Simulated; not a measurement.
Input:

```yaml
crystal:
  periodic: [false, false, false]
  atoms:
    - { symbol: B, position_ang: [0.0, 0.0, 0.0] }
    - { symbol: H, position_ang: [0.0, 0.0, 1.44] }
    - { symbol: H, position_ang: [1.0305, 0.0, -0.595] }
    - { symbol: H, position_ang: [-1.0305, 0.0, -0.595] }
    - { symbol: Si, position_ang: [0.0, 0.0, 3.2] }
    - { symbol: H, position_ang: [-0.7436, -1.1581, 3.6874] }
    - { symbol: H, position_ang: [1.3747, -0.0649, 3.6874] }
    - { symbol: H, position_ang: [-0.6311, 1.223, 3.6874] }
magnetization:
  spin_polarized: true
  initial_magnetization: 1
basis:
  gaussian: { orbitals: def2-SVP }
hamiltonian:
  xc: lda
relax:
  f_tol: 0.15
  max_steps: 25
  restrain:
    - { distance: [1, 4], at: 2.66, k: 30.0 }
    - { distance: [0, 1], at: 1.19, k: 30.0 }
```

Command:

```bash
$ dft run input.yaml --threads 1 --pin off --max-ram 2048MiB --backend cpu --events-out ev --progress --plain --runs-dir out
```

Hardware: 1 thread of Arm Neoverse V1 (shared host).

Roughly how long does this run take, and how much memory?

32 s, with a peak of 0.12 GiB, for 25 ionic steps.
